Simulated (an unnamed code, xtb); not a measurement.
Stretching the C1–O2 bond in CH2O (SMILES C=O) (multiplicity 1 held, fragments rigid). Energies count from the point at 1.199 Å.
Geometry at that point (charge 0, multiplicity 1):
```xyz
4

C     -0.51671     0.09830     0.00048
O      0.66103    -0.12575    -0.00061
H     -1.26944    -0.71409     0.00073
H     -0.91856     1.13034     0.00130
```

Unrestricted levels (U-) break spin symmetry where that is lower. Active spaces are followed from a long bond inwards. Levels need not reach the same state.

Frozen-core correlation.

Codes used: unnamed code; xtb for the GFN methods. Each number belongs to the level named beside it. The GFN methods have no spin term and hold the electronic entropy of 300 K.

Energies in kcal/mol.

```
R (Å)  GFN2-xTB  U-SCS-MP2/cc-pVDZ  SC-NEVPT2 on CASSCF(4,4)/cc-pVDZ  FIC-MRCISD+Q on CASSCF(4,4)/cc-pVDZ
-----  --------  -----------------  --------------------------------  -----------------------------------
0.959      96.7              115.8                                 ?                                116.4
1.079      16.8               24.1                              24.9                                 24.5
1.199       0.0                0.0                               0.0                                  0.0
1.319      12.1               26.3                               6.8                                  7.2
1.439      36.7               55.7                              27.2                                 27.9
1.618      81.0               94.3                              64.4                                 65.1
1.798     124.3              132.7                                 ?                                 99.0
2.098     184.0              163.8                             139.4                                138.6
2.398     224.4              171.5                             159.3                                157.6
2.757     249.5              174.1                             167.6                                165.5
3.237     259.2              175.1                                 ?                                168.4
3.836     263.4              175.5                             171.3                                169.2
```

Q: Complete the blanks.

A: 
- 1.798, SC-NEVPT2 on CASSCF(4,4)/cc-pVDZ: 98.6
- 3.237, SC-NEVPT2 on CASSCF(4,4)/cc-pVDZ: 170.5
- 0.959, SC-NEVPT2 on CASSCF(4,4)/cc-pVDZ: 114.2

Doubts at one or more of the structures used: a spin-contaminated determinant (U-SCS-MP2/cc-pVDZ).
